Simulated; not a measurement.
Input for the program: U-B3LYP/cc-pVTZ on C2H6 (SMILES CC), a point of a bond scan (R = 2.671 Å).

Input:
```yaml
crystal:
  periodic: [false, false, false]
  atoms:
    - {symbol: C, position_ang: [-0.75865626, 0.08123672, -0.01306026]}
    - {symbol: C, position_ang: [1.89664065, -0.20309180, 0.03265065]}
    - {symbol: H, position_ang: [-1.21870224, -0.60097645, -0.73077537]}
    - {symbol: H, position_ang: [-1.04441455, 1.09685832, -0.29417772]}
    - {symbol: H, position_ang: [-1.19697452, -0.12537619, 0.96538764]}
    - {symbol: H, position_ang: [2.18239894, -1.21871340, 0.31376811]}
    - {symbol: H, position_ang: [2.35668663, 0.47912137, 0.75036576]}
    - {symbol: H, position_ang: [2.33495891, 0.00352111, -0.94579725]}
basis:
  gaussian:
    orbitals: cc-pVTZ
hamiltonian:
  xc: {name: B3LYP}
magnetization: {spin_polarized: true, initial_magnetization: 0}
```

Q: What total energy does the run end on?

A: -79.7180 hartree. Its determinant has ⟨S²⟩ = 0.30, a mixture of spin states.

Q: How many basis functions does it have, and what does it roughly cost on one machine?

A: 144 functions; about 6 core-seconds (a rough figure).
